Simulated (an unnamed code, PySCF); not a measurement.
System: C4H6 (charge 0, singlet). SMILES: C1[C@H]2C[C@@H]12
Structure (B3LYP-D3(BJ)/def2-TZVP (unnamed code) minimum search):
```
C
H 1 1.0762
C 1 1.4850 2 129.32
H 3 1.0762 1 129.32 2 0.00
C 1 1.4947 2 129.86 3 -81.22
H 5 1.0847 1 116.94 2 11.34
H 5 1.0895 6 114.30 1 146.14
C 1 1.4947 2 129.86 3 81.22
H 8 1.0847 1 116.94 2 -11.34
H 8 1.0895 9 114.30 3 146.14
```
Charge 0, spin multiplicity 1.

Property: size of the dipole moment, in D. Terms: dispersion terms only where a functional's name holds one; no spin-orbit coupling; non-relativistic; six Cartesian d functions in 6-31G* and its kin unless marked 5d; 6-311+G** with 5d. Ab initio and DFT rows: single points at B3LYP-D3(BJ) geometries (unnamed code).

```
level               program  size of the dipole moment (D)
------------------  -------  -----------------------------
SVWN5/6-31G*        unnamed                           0.80
PBE/3-21G           unnamed                           0.89
PBE/def2-SVP        unnamed                           0.76
BLYP/6-31G*         unnamed                           0.76
B3LYP/6-31+G*       unnamed                           0.75
B3LYP/6-31G**       unnamed                           0.75
B3LYP/6-311+G**     unnamed                           0.72
PBE0/6-311+G**      unnamed                           0.73
B3PW91/6-31G* (5d)    PySCF                           0.78
```

No value to compare with is used here. The 9 habitual levels span 0.72 (B3LYP/6-311+G**) to 0.89 D (PBE/3-21G).

The levels are drawn from those run, B3LYP/6-31G* more often than the rest, none by its result; runs whose electronic state is in doubt are left out.
